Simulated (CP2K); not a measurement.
# C2H2F4 (norflurane) at HF/STO-3G

Aim: the vertical singlet–triplet gap of C2H2F4 (norflurane) at HF/STO-3G, from 2 runs. 

Program for the calculation: CP2K 2026.2.

2 further runs of the same task are left out: 1 that didn't finish, 1 set aside as unsound or not needed.

**1. Starting point**

C2H2F4: 8 atoms, total charge 0, spin state singlet. As SMILES, `FCC(F)(F)F`. The coordinates come from a PBE0-D4/def2-TZVP relaxation.

Bond lengths: F1–C2 1.364 Å, C2–C3 1.514 Å, C3–F4 1.332 Å, C3–F5 1.339 Å, C3–F6 1.332 Å, C2–H7 1.092 Å, C2–H8 1.092 Å. Some angles: F1–C2–C3 109.8°, C2–C3–F4 111.9°, C2–C3–F5 108.9°, C2–C3–F6 111.9°, F4–C3–F5 108.1°, F4–C3–F6 107.9°, F5–C3–F6 108.1°, F1–C2–H7 109.7°, F1–C2–H8 109.7°, C3–C2–H7 108.6°.

**2. A single-point energy at HF/STO-3G**

mol.inp

```
&GLOBAL
   PROJECT_NAME mol
   RUN_TYPE ENERGY
   PRINT_LEVEL MEDIUM
&END
&FORCE_EVAL
   METHOD Quickstep
   &DFT
      BASIS_SET_FILE_NAME ./sto_3g.basis
      POTENTIAL_FILE_NAME POTENTIAL
      &QS
         METHOD GAPW
         EPS_DEFAULT 1.0E-10
      &END
      &MGRID
         CUTOFF 280
         REL_CUTOFF 50
         NGRIDS 4
      &END
      &POISSON
         PERIODIC NONE
         POISSON_SOLVER MULTIPOLE
      &END
      ! self-consistent field
      &SCF
         SCF_GUESS ATOMIC
         EPS_SCF 1.0E-07
         MAX_SCF 80
         ADDED_MOS 5
         &DIAGONALIZATION
            ALGORITHM STANDARD
         &END
         &MIXING
            METHOD DIRECT_P_MIXING
            ALPHA 0.4
         &END
      &END
      ! exchange and correlation
      &XC
         &XC_FUNCTIONAL NONE
         &END
         ! exact exchange
         &HF
            FRACTION 1
            &SCREENING
               EPS_SCHWARZ 1.0E-10
            &END
            &MEMORY
               MAX_MEMORY 1050
            &END
         &END
      &END
      &PRINT
         &MOMENTS
            PERIODIC F
            REFERENCE COM
            MAX_MOMENT 1
         &END
         &MO ON
            ENERGIES T
            OCCUPATION_NUMBERS T
            NDIGITS 6
            &EACH
               QS_SCF 0
            &END
            ADD_LAST NUMERIC
         &END
         &LOWDIN ON
         &END
         &HIRSHFELD OFF
         &END
         &MO_MOLDEN ON
            NDIGITS 8
         &END
      &END
   &END
   ! structure
   &SUBSYS
      &CELL
         ABC 9.6 9.9 9
         PERIODIC NONE
      &END
      &COORD
         F      4.464350     3.490850     5.404800
         C      4.477750     4.259550     4.277900
         C      4.900150     5.671650     4.625100
         F      6.123350     5.708650     5.152000
         F      4.906050     6.409150     3.507500
         F      4.064350     6.240950     5.492500
         H      5.190950     3.848750     3.559500
         H      3.476650     4.292250     3.841700
      &END
      &KIND F
         BASIS_SET STO-3G
         POTENTIAL ALL
         LEBEDEV_GRID 194
         RADIAL_GRID 100
      &END
      &KIND C
         BASIS_SET STO-3G
         POTENTIAL ALL
         LEBEDEV_GRID 194
         RADIAL_GRID 100
      &END
      &KIND H
         BASIS_SET STO-3G
         POTENTIAL ALL
         LEBEDEV_GRID 194
         RADIAL_GRID 100
      &END
   &END
&END
```

The run is started by

```console
OMP_NUM_THREADS=1 cp2k.psmp -i mol.inp > mol.out 2>&1
```

Standard output:

```text
CP2K| version string:                                       CP2K version 2026.2
[...]
 GLOBAL| Method name                                                        CP2K
[...]
 GLOBAL| Run type                                                         ENERGY
[...]
 DFT| Spin restricted Kohn-Sham (RKS) calculation                            RKS
 DFT| Multiplicity                                                             1
[...]
 DFT| Charge                                                                   0
[...]
 QS| Method:                                                                GAPW
[...]
 QS| Density cutoff [a.u.]:                                                140.0
[...]
 QS| Relative density cutoff [a.u.]:                                        25.0
[...]
                             - Atoms:                                          8
[...]
                             - Spherical basis functions:                     32
[...]
 Number of electrons:                                                         50
[...]
     1 P_Mix/Diag. 0.40E+00    0.5     1.30381507      -467.8078106174 -4.68E+02
[...]
    17 DIIS/Diag.  0.45E-07    0.2     0.00000005      -468.1221963754 -2.27E-13
  *** SCF run converged in    17 steps ***
[...]
  Overlap energy of the core charge distribution:               0.00000179480325
  Self energy of the core charge distribution:               -479.29999989503398
  Core Hamiltonian energy:                                    -27.54793173555346
  Hartree energy:                                             117.10639176250172
  Exchange-correlation energy:                                  0.00000000000000
  Hartree-Fock Exchange energy:                               -52.11066295847005
[...]
                     Mulliken Population Analysis
 #  Atom  Element  Kind  Atomic population                           Net charge
       1     F        1          9.138474                             -0.138474
       2     C        2          6.005615                             -0.005615
       3     C        2          5.542098                              0.457902
       4     F        1          9.158433                             -0.158433
       5     F        1          9.164119                             -0.164119
       6     F        1          9.158432                             -0.158432
       7     H        3          0.916462                              0.083538
       8     H        3          0.916365                              0.083635
 # Total charge                             50.000000                  0.000000
[...]
  Dipole moment [Debye]
    X= -0.3564720E+00 Y= -0.6444597E+00 Z= -0.1150181E+01  Total=      1.3657662
 ENERGY| Total FORCE_EVAL ( QS ) energy [hartree]           -468.122196375426370
[...]
```

Run time: 3.9 s. Hardware: 1 thread of Arm Neoverse V2, shared host; peak memory 0.46 GiB.

**3. The triplet at the same level**

molecule.inp

```
&GLOBAL
 PROJECT molecule
 RUN_TYPE ENERGY
 PRINT_LEVEL MEDIUM
&END GLOBAL

&FORCE_EVAL
 METHOD Quickstep
 &DFT
  BASIS_SET_FILE_NAME ./sto_3g.basis
  POTENTIAL_FILE_NAME POTENTIAL
  MULTIPLICITY 3
  UKS T
  &QS
   METHOD GAPW
   EPS_DEFAULT 1.0E-10
  &END QS
  &MGRID
   CUTOFF 280
   REL_CUTOFF 50
   NGRIDS 4
  &END MGRID
  ! isolated system
  &POISSON
   PERIODIC NONE
   POISSON_SOLVER MULTIPOLE
  &END POISSON
  ! SCF settings
  &SCF
   SCF_GUESS ATOMIC
   EPS_SCF 1.0E-07
   MAX_SCF 40
   &OT
    MINIMIZER CG
    PRECONDITIONER FULL_SINGLE_INVERSE
   &END OT
   &OUTER_SCF
    EPS_SCF 1.0E-07
    MAX_SCF 10
   &END OUTER_SCF
  &END SCF
  ! functional
  &XC
   &XC_FUNCTIONAL NONE
   &END XC_FUNCTIONAL
   ! exact exchange
   &HF
    FRACTION 1
    &SCREENING
     EPS_SCHWARZ 1.0E-10
    &END SCREENING
    &MEMORY
     MAX_MEMORY 1050
    &END MEMORY
   &END HF
  &END XC
  &PRINT
   &MOMENTS
    PERIODIC F
    REFERENCE COM
    MAX_MOMENT 1
   &END MOMENTS
   &MO_CUBES
    NLUMO 3
    NHOMO -1
    WRITE_CUBE F
   &END MO_CUBES
   &LOWDIN ON
   &END LOWDIN
   &HIRSHFELD OFF
   &END HIRSHFELD
  &END PRINT
 &END DFT
 ! atoms, cell and kinds
 &SUBSYS
  ! box in angstrom
  &CELL
   ABC 9.6 9.9 9
   PERIODIC NONE
  &END CELL
  &COORD
   F      4.464350     3.490850     5.404800
   C      4.477750     4.259550     4.277900
   C      4.900150     5.671650     4.625100
   F      6.123350     5.708650     5.152000
   F      4.906050     6.409150     3.507500
   F      4.064350     6.240950     5.492500
   H      5.190950     3.848750     3.559500
   H      3.476650     4.292250     3.841700
  &END COORD
  &KIND F
   BASIS_SET STO-3G
   POTENTIAL ALL
   LEBEDEV_GRID 194
   RADIAL_GRID 100
  &END KIND
  &KIND C
   BASIS_SET STO-3G
   POTENTIAL ALL
   LEBEDEV_GRID 194
   RADIAL_GRID 100
  &END KIND
  &KIND H
   BASIS_SET STO-3G
   POTENTIAL ALL
   LEBEDEV_GRID 194
   RADIAL_GRID 100
  &END KIND
 &END SUBSYS
&END FORCE_EVAL
```

The run is started by

```console
OMP_NUM_THREADS=1 cp2k.psmp -i molecule.inp > molecule.out 2>&1
```

Standard output, shortened:

```text
CP2K| version string:                                       CP2K version 2026.2
[...]
 GLOBAL| Method name                                                        CP2K
[...]
 GLOBAL| Run type                                                         ENERGY
[...]
 DFT| Spin unrestricted (spin-polarized) Kohn-Sham calculation               UKS
 DFT| Multiplicity                                                             3
[...]
 DFT| Charge                                                                   0
[...]
 QS| Method:                                                                GAPW
[...]
 QS| Density cutoff [a.u.]:                                                140.0
[...]
 QS| Relative density cutoff [a.u.]:                                        25.0
[...]
                             - Atoms:                                          8
[...]
                             - Spherical basis functions:                     32
[...]
 Number of electrons:                                                         26
[...]
     1 OT CG       0.80E-01    0.6     0.41332211      -452.4389145278 -4.52E+02
[...]
    22 OT CG       0.70E-02    0.3     0.00000010      -467.6695635611 -3.41E-13
  *** SCF run converged in    22 steps ***
[...]
  Overlap energy of the core charge distribution:               0.00000179480325
  Self energy of the core charge distribution:               -479.29999989503398
  Core Hamiltonian energy:                                    -26.85488321051331
  Hartree energy:                                             116.91382570323142
  Exchange-correlation energy:                                  0.00000000000000
  Hartree-Fock Exchange energy:                               -52.18816513948958
[...]
                     Mulliken Population Analysis
 #  Atom  Element  Kind  Atomic population (alpha,beta) Net charge  Spin moment
       1     F        1         4.588492     4.574555    -0.163048     0.013937
       2     C        2         2.995648     3.004266     0.000086    -0.008618
       3     C        2         3.298552     2.516437     0.185011     0.782115
       4     F        1         4.587297     4.603857    -0.191155    -0.016560
[...]
  Dipole moment [Debye]
    X= -0.1849739E+01 Y=  0.9152511E+00 Z=  0.5745190E+00  Total=      2.1422632
[...]
 HOMO - LUMO gap [eV] :   14.282940
 ENERGY| Total FORCE_EVAL ( QS ) energy [hartree]           -467.669563561136613
[...]
```

It took 98 s on 1 thread of Arm Neoverse V2, shared host; peak memory 0.48 GiB.

**4. Summary of results**

At HF/STO-3G:

```
                                        quantity          value
                           singlet: total energy  -468.12220 Eh
                          singlet: dipole moment         1.37 D
                            singlet: HOMO energy      -10.71 eV
                            singlet: LUMO energy       13.64 eV
                          singlet: HOMO–LUMO gap       24.35 eV
                           triplet: total energy  -467.66956 Eh
                          triplet: dipole moment         2.14 D
     triplet: HOMO energy (highest over α and β)        0.55 eV
      triplet: LUMO energy (lowest over α and β)        4.34 eV
                                   triplet: ⟨S²⟩          2.006
vertical energy of the triplet above the singlet      12.317 eV
```

At this shape the triplet lies 12.32 eV (1188 kJ/mol) above the singlet. In a minimal basis such a difference can be off by several eV, whatever the method.
